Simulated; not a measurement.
Input file for the program: U-SVWN5/def2-TZVPP on SiH2 (SMILES [SiH2]), 2S+1 = 3, a spin state set in the input, which need not be the lowest, at the other state's geometry.

Input:
```yaml
crystal:
  periodic: [false, false, false]
  atoms:
    - {symbol: Si, position_ang: [-0.00043887, 0.13285344, 0.00000000]}
    - {symbol: H, position_ang: [-1.08803321, -0.93357848, 0.00000000]}
    - {symbol: H, position_ang: [1.09417741, -0.92636972, 0.00000000]}
basis:
  gaussian:
    orbitals: def2-TZVPP
hamiltonian:
  xc: {name: SVWN5}
magnetization: {spin_polarized: true, initial_magnetization: 2}
```

Program output:

```
WARN dft: RAYON_NUM_THREADS=2 ignored (pool sized by the plan → 2); use --threads N
Functional definition: SVWN5
integrals: 0.01 GiB planned
406 factors; their error is unknown
mean field: 0.15 GiB planned
mean field evaluation 1: about -7873.5560 eV, gradient 1.2e1 eV
mean field evaluation 2: about -7873.2833 eV, gradient 1.3e1 eV
mean field evaluation 4: about -7874.6071 eV, gradient 7.3e-1 eV
mean field evaluation 8: about -7874.5927 eV, gradient 3.5e-3 eV
mean field -7874.59271216 eV, -289.3859445811 hartree, gradient 2.3e-5 eV, S^2 2.001931; 0 other end points of the search recorded, 0 dependent functions left out
reference -7874.59273740 eV, -289.3859455089 hartree; 9, 7 occupied and 61, 63 virtual orbitals, 406 factors
Total energy: -7874.59273740 eV, -289.3859455089 hartree
```

The run converged.

Cost: about 0.4 core-seconds (a rough figure).
